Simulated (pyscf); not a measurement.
Cl–CH₂–GeH₂• + H₂ → GeH₃• + H₃C–Cl, a four-centre exchange (doublet surface; C–Ge, H–H broken, Ge–H, C–H formed). Optimised with ωB97X-D3(BJ)/def2-SVP in PySCF. Energies in kcal/mol from the separated reactants.

Small-basis levels: PySCF, no dispersion term, spherical d functions. Open shells are spin-unrestricted. 

### Question
In single points MP2/6-31G*+LANL2DZ puts the saddle at 82.5 kcal/mol and the reaction energy at -9.1 kcal/mol. Should these be trusted to within a few kcal/mol? Compare with ωB97M-D3(BJ)/def2-TZVP.

### Answer
ωB97M-D3(BJ)/def2-TZVP gives ΔE‡ = 61.8 kcal/mol and ΔE = -11.0 kcal/mol. MP2/6-31G*+LANL2DZ lies 20.8 kcal/mol over it in the barrier and 1.9 kcal/mol over it in the reaction energy, so on this step it does not hold to within 3.0 kcal/mol. ωB97M-D3(BJ)/def2-TZVP has limits of its own. At the saddle there is also a short Ge–H contact that neither side keeps. Cl–CH₂–GeH₂• lies 38.7 kcal/mol over its isomer H₃C–GeH•–Cl (electronic energy, ωB97M-D3(BJ)/def2-TZVP). One saddle was located; it need not be the lowest between these sides. In the def2 sets elements up to Kr have no core potential.
